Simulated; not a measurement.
A run for the program: R-PBE0/def2-TZVPPD on C2H4 (SMILES C=C) with ghost functions. Files ending in .json are basis or fitting sets from the Basis Set Exchange.

Input:
```yaml
crystal:
  periodic: [false, false, false]
  atoms:
    - {symbol: C, position_ang: [-0.14217367, 0.73372972, -0.10529668]}
    - {symbol: C, position_ang: [0.30826340, -0.51102443, -0.14968332]}
    - {symbol: H, position_ang: [0.36212425, 1.54138089, -0.62195466]}
    - {symbol: H, position_ang: [-1.03482625, 0.99602204, 0.44960516]}
    - {symbol: H, position_ang: [-0.19744383, -1.31709268, 0.36769379]}
    - {symbol: H, position_ang: [1.20052187, -0.77484138, -0.70456579]}
basis:
  gaussian:
    orbitals: def2-TZVPPD.json
    ghost_atoms:
      - {symbol: N, position_ang: [0.15794686, -0.12083626, 3.87783007]}
      - {symbol: N, position_ang: [-0.65373836, -0.54853824, 3.28796296]}
hamiltonian:
  xc: {name: PBE0}
scf: {lower_state_search: off}
```

The head of its log:

```
WARN dft: RAYON_NUM_THREADS=1 ignored (pool sized by the plan → 1); use --threads N
Functional definition: PBE0
these checks for a lower state are left out or cut short: stability, starts, cluster_reference, orbital_swaps, neighbouring_geometries, increment
integrals: 0.09 GiB planned
938 factors; their error is unknown
mean field: 0.91 GiB planned
mean field evaluation 1: about -2131.6178 eV, gradient 4.5e1 eV
mean field evaluation 2: about -2130.7023 eV, gradient 4.7e1 eV
```

Predict the final total energy.

-78.5137 hartree.
